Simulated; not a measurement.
Cartesian coordinates in Å:
```
C 0.323 2.169 -1.352
C -0.241 1.511 -0.348
C -0.977 0.219 -0.481
C -0.326 -0.967 0.249
C -0.242 -0.743 1.752
C 1.040 -1.298 -0.334
H 0.277 1.793 -2.370
H 0.844 3.107 -1.197
H -0.172 1.931 0.653
H -1.993 0.346 -0.085
H -1.079 -0.028 -1.542
H -0.984 -1.828 0.077
H 0.449 0.069 1.996
H -1.219 -0.492 2.175
H 0.121 -1.641 2.258
H 1.735 -0.466 -0.198
H 0.976 -1.503 -1.406
H 1.469 -2.178 0.152
```

Total charge 0; spin multiplicity 1.

Q: List the PBE/def2-TZVPP orbital energies in eV. (An estimate is asked.)

A: the program gave: Occupied: -269.04, -268.89, -268.82, -268.57, -268.51, -268.41, -20.32, -18.85, -16.77, -16.68, -14.17, -13.09, -11.41, -11.37, -10.64, -10.20, -9.70, -9.16, -8.68, -8.42, -8.09, -7.82, -7.45, -6.22. Lowest empty: -0.71, 0.48, 1.08, 1.50, 1.65, 2.09, 2.12, 2.38.
